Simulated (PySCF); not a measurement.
An unknown is described by computed data only.

Formula: C3H4O2.

| Quantity | Value |
| --- | --- |
| Dipole | 1.74 D [PBE0/pcSseg-1] |
| NMR, other nuclei | isotropic shieldings of nuclei other than C and H, by class: -107 (1 O), 74 (1 O) ppm [GIAO PBE0/pcSseg-1] |
| Rotational structure | rotational constants A, B, C: 21.108, 3.183, 2.766 GHz [GFN2-xTB] |
| 1H NMR | chemical shifts (computed TMS as zero) by class: 8.03 (1 H), 8.02 (1 H), 5.27 (1 H), 5.04 (1 H) ppm [GIAO PBE0/pcSseg-1] |
| Couplings | largest of the computed one-bond spin–spin couplings (means over like bonds): 13C–1H +234.9, 13C–1H +196.9, 13C–1H +173.6, 13C–1H +163.9, 13C–13C +97.3, 17O–13C +37.7, 17O–13C +27.2, 17O–13C +23.1 Hz [B3LYP/pcJ-1] |
| 13C NMR | chemical shifts (computed TMS as zero) by class: 161.6 (1 C), 147.9 (1 C), 104.3 (1 C) ppm [GIAO PBE0/pcSseg-1] |

Gas-phase values; electronic properties from PySCF, density fitting. Levels stand in brackets. One conformer (not necessarily the lowest) at the GFN2-xTB geometry, without solvent, vibrations or thermal averaging. Each NMR value is the plain mean over a class of atoms that symmetry, rotation or inversion makes alike.

**Question.** What is the compound? Reason from the data.

**Answer.** Numbering: `[CH2:1]=[CH:2][O:3][CH:4]=[O:5]`. Its formula, C3H4O2, gives 2 degrees of unsaturation: 0 rings and 2 π bonds in the structure found. 3 carbons fall into 3 classes; from least to most shielded: ester carbonyl carbon [C4] (161.6 ppm), vinylic carbon bearing oxygen [C2] (147.9 ppm), terminal =CH2 carbon [C1] (104.3 ppm). Hydrogen classes from least to most shielded: 1 H on an ester carbonyl carbon, C4 (8.03 ppm), 1 H on a vinylic carbon bearing oxygen, C2 (8.02 ppm), 1 H on a terminal =CH2 carbon, C1 (5.27 ppm), 1 H on a terminal =CH2 carbon, C1 (5.04 ppm). The other shieldings belong to: -107 ppm, ester carbonyl oxygen [O5]; 74 ppm, ester single-bonded oxygen [O3]. The couplings run between: +234.9 Hz, ester carbonyl carbon [C4] and its hydrogen; +196.9 Hz, vinylic carbon bearing oxygen [C2] and its hydrogen; +173.6 Hz, terminal =CH2 carbon [C1] and its hydrogen; +163.9 Hz, terminal =CH2 carbon [C1] and its hydrogen; +97.3 Hz, terminal =CH2 carbon [C1] and vinylic carbon bearing oxygen [C2]; +37.7 Hz, ester single-bonded oxygen [O3] and ester carbonyl carbon [C4]; +27.2 Hz, ester carbonyl oxygen [O5] and ester carbonyl carbon [C4]; +23.1 Hz, ester single-bonded oxygen [O3] and vinylic carbon bearing oxygen [C2]. The optimised geometry has point group Cs and is an asymmetric top. Structure: `C=COC=O`. Computed isomers that give other values at the same levels: `C=CC(=O)O` (13C chemical shifts (computed TMS as zero) by class: 170.4 (1 C), 143.1 (1 C), 134.1 (1 C) ppm); `O=C[C@H]1CO1` (rotational constant A: 18.909 GHz; this holds for the one conformer computed); `O=C1COC1` (13C chemical shifts (computed TMS as zero) by class: 210.3 (1 C), 94.8 (2 C) ppm). The assignments are read from this structure; whether some other isomer fits the data as well wasn't checked.

Shape of the structure used: `[CH2:1]=[CH:2][O:3][CH:4]=[O:5]`: C1–C2–O3–C4 180°, C2–O3–C4–O5 0°.

Timing: 5 timed runs behind this (inputs of 9 atoms) took 4.5 to 14 s of wall time each (median 5.3 s), on one thread of Arm Neoverse V1 (where recorded). Among them: PBE0/pcSseg-1 NMR shielding (3 runs), 4.5 to 5.3 s each; B3LYP/pcJ-1 indirect spin-spin coupling, 14 s. This isn't a like-for-like benchmark. Some hosts were shared, so the times are rough.
